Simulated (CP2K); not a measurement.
**C3H4Cl (SMILES Cl[C]1CC1): a chain of runs**

We compute a geometry optimisation (GFN2-xTB), then vibrational wavenumbers of C3H4Cl. 

The calculation is run with CP2K 2026.2.

2 further runs of the same task are left out: 2 set aside as unsound or not needed.

## Step 1: Starting point

The species is C3H4Cl (8 atoms), meant as a doublet with charge 0. SMILES: `Cl[C]1CC1`. All atoms were displaced at random from a relaxed shape. The run starts from this shape.

Bond lengths: Cl1–C2 1.722 Å, C2–C3 1.371 Å, C2–C4 1.479 Å, C3–C4 1.506 Å, C3–H5 1.037 Å, C3–H6 1.190 Å, C4–H7 1.040 Å, C4–H8 1.083 Å. Some angles: Cl1–C2–C3 131.1°, Cl1–C2–C4 125.7°, C3–C2–C4 63.6°, C2–C3–C4 61.7°, C2–C4–C3 54.7°, C2–C3–H5 125.2°, C2–C3–H6 122.6°, C4–C3–H5 121.2°, C4–C3–H6 114.5°, C2–C4–H7 123.1°.

## Step 2: A structure relaxation at GFN2-xTB (run 1)

Contents of gas.inp:

```
&FORCE_EVAL
 METHOD QS
 &DFT
  MULTIPLICITY 2
  LSD T
  &QS
   METHOD XTB
   EPS_DEFAULT 1.0E-10
   &XTB
    GFN_TYPE TBLITE
    &TBLITE
     METHOD GFN2
    &END
    CHECK_ATOMIC_CHARGES F
   &END
  &END
  &POISSON
   PERIODIC NONE
   POISSON_SOLVER ANALYTIC
  &END
  &SCF
   SCF_GUESS ATOMIC
   EPS_SCF 1.0E-07
   MAX_SCF 150
   ADDED_MOS 2
   &DIAGONALIZATION
    ALGORITHM STANDARD
   &END
   &MIXING
    METHOD DIRECT_P_MIXING
    ALPHA 0.4
   &END
   &SMEAR ON
    METHOD FERMI_DIRAC
    ELECTRONIC_TEMPERATURE [K] 300
   &END
  &END
  &PRINT
   &MOMENTS
    PERIODIC F
    REFERENCE COM
    MAX_MOMENT 1
   &END
   &MULLIKEN OFF
   &END
   &HIRSHFELD OFF
   &END
  &END
 &END
 &SUBSYS
  &CELL
   ABC 19.2 18.8 18.3
   PERIODIC NONE
  &END
  &COORD
   Cl    -2.069787     1.012011    -0.574383
   C     -0.801847     0.281277     0.332367
   C      0.549382     0.511131     0.337348
   C      0.055883    -0.833603    -0.126108
   H      1.136066     0.604103     1.186900
   H      1.092629     1.153644    -0.504012
   H      0.065716    -1.176563    -1.108066
   H      0.100812    -1.642311     0.592075
  &END
  &TOPOLOGY
   &CENTER_COORDINATES
   &END
  &END
 &END
&END

&MOTION
 &GEO_OPT
  OPTIMIZER BFGS
  MAX_ITER 100
  MAX_FORCE 1.0E-04
  RMS_FORCE 6.7E-05
 &END
 &PRINT
  &TRAJECTORY
   &EACH
    GEO_OPT 1
   &END
  &END
  &FORCES ON
   &EACH
    GEO_OPT 1
   &END
  &END
  &RESTART OFF
  &END
  &RESTART_HISTORY OFF
  &END
 &END
&END

&GLOBAL
 PROJECT gas
 RUN_TYPE GEO_OPT
 PRINT_LEVEL LOW
&END
```

The run is started by

```console
$ OMP_NUM_THREADS=1 cp2k.psmp -i gas.inp -o gas.out
```

The program printed:

```text
CP2K| version string:                                       CP2K version 2026.2
[...]
 GLOBAL| Method name                                                        CP2K
[...]
 GLOBAL| Run type                                                        GEO_OPT
[...]
                             - Atoms:                                          8
[...]
                             - Spherical basis functions:                     25
[...]
 Number of electrons:                                                         12
[...]
  *** SCF run converged in    16 steps ***
[...]
 ENERGY| Total FORCE_EVAL ( QS ) energy [hartree]            -12.889257959668399
[...]
 OPT| Step number                                                              0
[...]
 OPT| Total energy [hartree]                                      -12.8892579597
[...]
 OPT| Step number                                                              9
[...]
 OPT| Total energy [hartree]                                      -12.9056817201
[...]
 OPT| Step number                                                             10
[...]
 OPT| Total energy [hartree]                                      -12.9056818742
[...]
 ***                    GEOMETRY OPTIMIZATION COMPLETED                      ***
[...]
  *** SCF run converged in     2 steps ***
[...]
  Fermi energy:                                                -0.33379336240285
[...]
 TB_DIPOLE| Moment [Debye]          1.47268056      -0.75770188       0.44694713
 TB_DIPOLE| Derivative [a.u.]       0.00000000       0.00000000       0.00000000
 ENERGY| Total FORCE_EVAL ( QS ) energy [hartree]            -12.905681874172330
[...]
```

Wall time 1.3 s (1 thread of Intel Xeon 6975P-C (Granite Rapids), shared host); peak memory 0.19 GiB.

Step by step:

```tsv
step	energy from the first frame kept (eV)	largest force (eV/Å)
1	0.0000	2.3166
2	-0.0801	0.6962
3	-0.0875	0.2330
4	-0.0889	0.1137
5	-0.0895	0.0333
6	-0.0896	0.0310
7	-0.0896	0.0283
8	-0.0897	0.0178
9	-0.0897	0.0090
10	-0.0897	0.0049
11	-0.0897	0.0049
```

After the run. Bond lengths: Cl1–C2 1.695 Å, C2–C3 1.469 Å, C2–C4 1.469 Å, C3–C4 1.524 Å, C3–H5 1.081 Å, C3–H6 1.083 Å, C4–H7 1.083 Å, C4–H8 1.081 Å. Some angles: Cl1–C2–C3 129.3°, Cl1–C2–C4 129.3°, C3–C2–C4 62.5°, C2–C3–C4 58.8°, C2–C4–C3 58.7°, C2–C3–H5 118.3°, C2–C3–H6 119.5°, C4–C3–H5 117.6°, C4–C3–H6 119.1°, C2–C4–H7 119.5°.

## Step 3: Vibrational wavenumbers at GFN2-xTB (run 2)

Contents of job.inp:

```
&GLOBAL
 PROJECT_NAME job
 RUN_TYPE VIBRATIONAL_ANALYSIS
 PRINT_LEVEL LOW
&END GLOBAL
&FORCE_EVAL
 METHOD QS
 &DFT
  MULTIPLICITY 2
  UNRESTRICTED_KOHN_SHAM T
  &QS
   METHOD XTB
   EPS_DEFAULT 1.0E-10
   &XTB
    GFN_TYPE TBLITE
    &TBLITE
     METHOD GFN2
    &END TBLITE
    CHECK_ATOMIC_CHARGES F
   &END XTB
  &END QS
  &POISSON
   PERIODIC NONE
   POISSON_SOLVER ANALYTIC
  &END POISSON
  &SCF
   SCF_GUESS ATOMIC
   EPS_SCF 1.0E-08
   MAX_SCF 150
   ADDED_MOS 2
   &DIAGONALIZATION
    ALGORITHM STANDARD
   &END DIAGONALIZATION
   &MIXING
    METHOD DIRECT_P_MIXING
    ALPHA 0.4
   &END MIXING
   &SMEAR ON
    METHOD FERMI_DIRAC
    ELECTRONIC_TEMPERATURE [K] 300
   &END SMEAR
  &END SCF
  &PRINT
   &MOMENTS
    PERIODIC F
    REFERENCE COM
    MAX_MOMENT 1
   &END MOMENTS
   &MULLIKEN OFF
   &END MULLIKEN
   &HIRSHFELD OFF
   &END HIRSHFELD
  &END PRINT
 &END DFT
 &SUBSYS
  &CELL
   ABC 19.2 18.8 18.4
   PERIODIC NONE
  &END CELL
  &COORD
   Cl     8.006617    10.693247     8.526260
   C      9.229272     9.922684     9.411185
   C     10.679198    10.158503     9.394528
   C     10.094747     8.801277     9.021291
   H     11.195414    10.238035    10.340555
   H     11.109796    10.777971     8.617814
   H     10.121503     8.482796     7.986746
   H     10.227187     7.989836     9.722413
  &END COORD
  &TOPOLOGY
   &CENTER_COORDINATES
   &END CENTER_COORDINATES
  &END TOPOLOGY
 &END SUBSYS
&END FORCE_EVAL
&VIBRATIONAL_ANALYSIS
 DX 0.005
 INTENSITIES T
 NPROC_REP 1
 &PRINT
  &PROGRAM_RUN_INFO ON
  &END PROGRAM_RUN_INFO
 &END PRINT
&END VIBRATIONAL_ANALYSIS
```

The run is started by

```console
$ OMP_NUM_THREADS=1 cp2k.psmp -i job.inp > job.out 2>&1
```

The program printed:

```text
CP2K| version string:                                       CP2K version 2026.2
[...]
 GLOBAL| Method name                                                        CP2K
[...]
 GLOBAL| Run type                                           VIBRATIONAL_ANALYSIS
[...]
                             - Atoms:                                          8
[...]
                             - Spherical basis functions:                     25
[...]
  Dipole moment [Debye]
    X=   -0.00042399 Y=    0.00140012 Z=   -0.00219716     Total=     0.00263962
 VIB|
[...]
 VIB|Frequency (cm^-1)  2.5061671966E+02    3.1489328028E+02    6.0797654964E+02
 VIB|IR int (KM/Mole)   7.4618326054E-02    1.0872285554E+00    3.9615018044E+01
[...]
 VIB|Frequency (cm^-1)  1.4168480613E+03    1.4653705668E+03    3.0398362674E+03
 VIB|IR int (KM/Mole)   1.1874732594E+01    7.6933465091E+00    1.1889712702E+01
[...]
 VIB|Frequency (cm^-1)  3.0441069174E+03    3.0685054983E+03    3.0751145884E+03
 VIB|IR int (KM/Mole)   2.2496172118E+01    1.5607687773E+01    3.4707456760E+01
[...]
```

Run time: 2.6 s. Hardware: 1 thread of Intel Xeon 6975P-C (Granite Rapids), shared host; peak memory 0.19 GiB.

## Step 4: Outcome

```
                                                  quantity         value
                  run 1, GFN2-xTB: total energy at the end  -12.90568 Eh
run 1, GFN2-xTB: dipole moment (from atomic charges alone)        1.72 D
               run 2, GFN2-xTB: lowest harmonic wavenumber      251 cm⁻¹
              run 2, GFN2-xTB: highest harmonic wavenumber     3075 cm⁻¹
                        run 2, GFN2-xTB: zero-point energy  152.6 kJ/mol
```

The dipole (run 1, GFN2-xTB) comes from point charges on the atoms alone, without atomic dipoles, so it is partial. The optimisation (run 1, GFN2-xTB) took 10 steps and changed the energy by -0.447 eV. All 18 modes (run 2, GFN2-xTB) are real, so the shape is a minimum at this level.
